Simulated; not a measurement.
**Structure relaxation of ZrTi3**

All numbers below come from DFT PBE, scalar-relativistic, plane waves, PAW. Cutoff 420 eV, Γ-centred k mesh, Gaussian smearing, no spin polarisation in the final step.

The start puts ZrTi3 on the A15 structure type (Pm-3n, No. 223), with Zr in place of Si, Ti in place of Cr, at a guessed volume.

```
Zr Ti
1.0
     5.35940    0.00000    0.00000
     0.00000    5.35940    0.00000
     0.00000    0.00000    5.35940
Zr Ti
2 6
Direct
  0.00000 0.00000 0.00000
  0.50000 0.50000 0.50000
  0.00000 0.50000 0.25000
  0.00000 0.50000 0.75000
  0.25000 0.00000 0.50000
  0.75000 0.00000 0.50000
  0.50000 0.75000 0.00000
  0.50000 0.25000 0.00000
```

Cell and atoms relax at zero pressure; the relaxation can't lower the symmetry of the start.

The zero of energy is the elements' standard structures at the same level; no fitted shifts are applied.

Problem. What does it relax into?

Solution. It keeps Pm-3n (No. 223). The result has the A15 structure. Conventional cell: a = 5.307 Å. Zr has 12 Ti at 2.97 Å; Ti is coordinated by 2 Ti at 2.65 Å, 4 Zr at 2.97 Å and 8 Ti at 3.25 Å.

```xyz
8
Lattice="5.3072 0.0000 0.0000 0.0000 5.3072 0.0000 0.0000 0.0000 5.3072" Properties=species:S:1:pos:R:3 pbc="T T T"
Zr    0.0000    0.0000    0.0000
Zr    2.6536    2.6536    2.6536
Ti    0.0000    2.6536    1.3268
Ti    0.0000    2.6536    3.9804
Ti    1.3268    0.0000    2.6536
Ti    3.9804    0.0000    2.6536
Ti    2.6536    3.9804    0.0000
Ti    2.6536    1.3268    0.0000
```

Problem. What are its volume, energy, density and gap?

Solution. The volume per atom is 18.69 Å³, the density is 5.22 g/cm³ and the energy over the elements is 0.20 eV/atom. The gap on the 8×8×8 mesh is 0 eV (a metal).

The final run used a 8×8×8 mesh on its 8-atom cell and 0.10 eV smearing. The k mesh leaves about 4 meV/atom of noise in metals. A later test with randomly moved atoms lowered the energy by 101 meV/atom on a coarse mesh, so it isn't stable against such moves and is likely a saddle point held by symmetry.

Cost: 4 runs of about 16 core-minutes in all, on Arm Neoverse V2 (shared hosts).